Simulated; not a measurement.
Input file for the program: R-CCSD(T)/aug-cc-pVDZ on C2H3N (SMILES CC#N) with ghost functions.

Input:
```yaml
crystal:
  periodic: [false, false, false]
  atoms:
    - {symbol: C, position_ang: [-0.66686913, -0.63005736, 3.69109046]}
    - {symbol: C, position_ang: [0.50122141, 0.19423073, 3.43624003]}
    - {symbol: N, position_ang: [1.41888119, 0.84438635, 3.19656742]}
    - {symbol: H, position_ang: [-1.37861083, -0.09236882, 4.31761387]}
    - {symbol: H, position_ang: [-1.14213782, -0.87802457, 2.74042043]}
    - {symbol: H, position_ang: [-0.37544388, -1.55116639, 4.19593270]}
basis:
  gaussian:
    orbitals: aug-cc-pVDZ
    ghost_atoms:
      - {symbol: C, position_ang: [0.33629930, 0.29153299, 0.28050844]}
      - {symbol: N, position_ang: [-0.60582657, -0.34621066, 0.13864775]}
      - {symbol: H, position_ang: [1.21049486, 0.88082344, 0.45005079]}
magnetization: {spin_polarized: false}
correlation: {method: ccsd_t, electrons: outside_noble_gas}
scf: {lower_state_search: off}
```

Question: Predict the final total energy.

Answer: -132.4208 hartree (reference determinant -131.9436, T1 diagnostic 0.012).

Question: How many basis functions does it have, and what does it roughly cost on one machine?

Answer: 151 functions; roughly 17 core-seconds.
